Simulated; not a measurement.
Two structures of C3H7NO, singlet, reached by relaxing down either side of one saddle point (PBE0-D4/def2-TZVP). Energies are electronic, without zero-point energy. Computed with an electronic-structure code (basis: def2-TZVPP and def2-QZVPP); correlated methods freeze the cores. Extrapolation: Hartree–Fock as exp(−7.88 √X), correlation as X^−2.97. First:

| atom | x (Å) | y (Å) | z (Å) |
| --- | --- | --- | --- |
| H1 | 0.3432 | -2.2917 | -1.2960 |
| C2 | 0.8759 | -1.4901 | -0.7914 |
| C3 | -0.0995 | -0.4823 | -0.2861 |
| O4 | 0.5527 | 0.5240 | 0.3456 |
| C5 | -0.2307 | 1.5647 | 0.8848 |
| N6 | -1.3451 | -0.6069 | -0.4552 |
| H7 | 1.5780 | -1.0182 | -1.4823 |
| H8 | 1.4586 | -1.8961 | 0.0384 |
| H9 | -0.8004 | 2.0808 | 0.1051 |
| H10 | 0.4656 | 2.2648 | 1.3422 |
| H11 | -0.9197 | 1.1908 | 1.6493 |
| H12 | -1.8784 | 0.1601 | -0.0542 |

Second:

```xyz
12
angstrom
H -1.2986 -1.4117 -1.1578
C 1.1923 -1.3208 -0.5051
C 0.2611 -0.3709 -0.4243
O 0.5858 0.8681 0.0265
C -0.2027 1.3721 1.0916
N -1.0812 -0.5149 -0.7528
H 0.9813 -2.2695 -0.9793
H 2.1779 -1.1421 -0.1022
H -1.2415 1.5395 0.7968
H 0.2493 2.3207 1.3788
H -0.1837 0.6858 1.9444
H -1.4400 0.2437 -1.3166
```

**Question.** Which bonds change from the first to the second?

**Answer.** C₃H₇NO (COC(C)=N) → C₃H₇NO (C=C(N)OC); bonds formed: H1–N6; bonds broken: H1–C2.

**Question.** Give the saddle point's structure and its height above each. (An estimate is asked for; the value comes from the calculation.)

**Answer.** By the calculation: 3.007 eV above the first and 2.416 eV above the second (CCSD(T) at an estimated basis limit (MP2 extrapolated from triple and quadruple zeta, plus CCSD(T) − MP2 in triple zeta)).
```
12
angstrom
H -0.4537 -1.7988 -0.7691
C 1.0365 -1.4770 -0.6993
C 0.2348 -0.3909 -0.2391
O 0.6806 0.6946 0.3667
C -0.2790 1.5519 0.9682
N -1.0316 -0.7124 -0.4332
H 1.1134 -1.4951 -1.7855
H 1.9726 -1.7037 -0.1964
H -0.7797 2.1613 0.2116
H 0.2688 2.2026 1.6471
H -1.0190 0.9672 1.5206
H -1.7437 0.0004 -0.5915
```

No T1 diagnostic of these runs exceeds 0.015.

For scale, one of the runs: CCSD(T)/def2-TZVPP, 253 basis functions (an equivalent command: `dft run in.yaml --threads 4`). Hardware: 4 CPU threads, shared host. Wall time 2.2 min; peak host memory 6 GiB.
